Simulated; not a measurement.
`C[C@H]1C[C@@H]1C`, relaxed with RKS PBE0-D4/def2-TZVP in the Gaussian-basis code of the program from a PBE-D4/def2-SVP geometry. The force threshold is 0.005 eV/Å; the program also tests the step.

Total charge 0; spin multiplicity 1.

Start:

```xyz
15

C     0.989   -1.459   -0.979
C     0.492   -0.090   -0.569
C    -0.943    0.323   -0.819
C    -0.460    0.080    0.596
C    -0.307    1.226    1.571
H     1.867   -1.771   -0.376
H     1.290   -1.482   -2.048
H     0.200   -2.227   -0.841
H     1.237    0.719   -0.678
H    -1.142    1.363   -1.124
H    -1.621   -0.417   -1.276
H    -0.806   -0.866    1.051
H     0.427    0.986    2.369
H    -1.270    1.475    2.065
H     0.048    2.143    1.057
```

(1) How much energy does the relaxation release, and in how many steps? (An estimate is asked.)

(2) Which bonds change most? (An estimate is asked.)

(3) Give the relaxed structure. (Estimate.)

Answers

(1) The calculation gave: 0.07 eV, in 4 steps.

(2) Computed: C2–H9 from 1.105 to 1.087 Å; C4–H12 from 1.105 to 1.087 Å; C3–H11 from 1.102 to 1.084 Å; C3–H10 from 1.102 to 1.084 Å.

(3) Computed: 
```xyz
15

C     0.976   -1.446   -0.972
C     0.494   -0.086   -0.557
C    -0.929    0.318   -0.807
C    -0.451    0.072    0.594
C    -0.307    1.217    1.554
H     1.839   -1.763   -0.379
H     1.269   -1.462   -2.026
H     0.189   -2.193   -0.838
H     1.227    0.709   -0.659
H    -1.131    1.343   -1.096
H    -1.586   -0.413   -1.264
H    -0.787   -0.860    1.042
H     0.419    0.990    2.340
H    -1.259    1.458    2.035
H     0.037    2.116    1.035
```

Wall time of a run on this molecule (15 atoms): PBE0-D4/def2-TZVP relaxation, 32 s. It ran on 4 threads of Arm Neoverse N1. The host was shared, and the program was a development build.
